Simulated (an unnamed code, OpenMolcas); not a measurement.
# C2HF3 (trifluoroethylene): a line through the functionals

The species is C2HF3 (6 atoms), meant as a singlet with charge 0. SMILES: `FC=C(F)F`. The shape is that of a PBE0-D4/def2-TZVP optimisation.

The vertical ionisation energy (to the doublet cation) y, in eV, basis def2-SVPD; a is the functional's share of exact exchange. Programs: unnamed code, OpenMolcas 26.06.

| functional | program | a | y (eV) |
| --- | --- | --- | --- |
| TPSS | OpenMolcas | 0 | 10.12 |
| r2SCAN | unnamed code | 0 | 10.22 |
| B3LYP | unnamed code | 0.2 | 10.47 |
| PBE0 | unnamed code | 0.25 | ? |
| BHLYP | unnamed code | 0.5 | 10.53 |

Fit y = c + s·a to the known rows and predict PBE0.


1. Means of the 4 rows: a = 0.1750, y = 10.335.
2. Σ(Δa)² = 0.1675, Σ(Δa·Δy) = 0.1245, so the slope is 0.1245/0.1675 = 0.74328.
3. Intercept: 10.335 − (0.74328) × 0.1750 = 10.205. The largest residual of the fit is 0.12.
4. PBE0: 10.205 + (0.74328) × 0.25 = 10.39 eV.

The run gave 10.41 eV, so the prediction is off by -0.02 eV, within the largest residual.

Wall times with 6 atoms in the input: unnamed code (8 runs), 9.3 to 29 s each. They ran on one thread of Arm Neoverse N1 or Arm Neoverse V1. The times give a sense of scale. The hosts were shared with other jobs. The unnamed code was a development build.
